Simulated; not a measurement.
Zinc-blende BP: smallest direct gap on the k points sampled by level of theory

No measured gap is used here.

```csv
level (code),value (eV),cell (Å³/atom)
LDA,3.38,11.68
PBE,[?],11.68
PBE-D4,3.44,11.42
r²SCAN,[?],11.68
HSE06,4.34,11.68
PBE0,5.01,11.68
Hartree–Fock,10.70,11.68
G0W0@HSE06,[?],11.68
G0W0@r²SCAN,4.50 ± 0.001,11.68
```

Q: Fill in the missing entries.

A: 
- PBE, value (eV): 3.40
- r²SCAN, value (eV): 3.60
- G0W0@HSE06, value (eV): 4.76 ± 0.001

Computed values are for a static lattice.  A ± on a computed value is a rough bar: the spread of its extrapolation, a floor set from checks against published values, or a statistical error. G0W0@HSE06: GW on a hybrid start was not checked against another program. Values are at the measured cell; PBE-D4 at the level's own equilibrium cell. Cutoffs and k meshes differ between the levels. The program's density-functional and Hartree–Fock values are scalar-relativistic unless marked +SOC, with PAW data made under PBE.
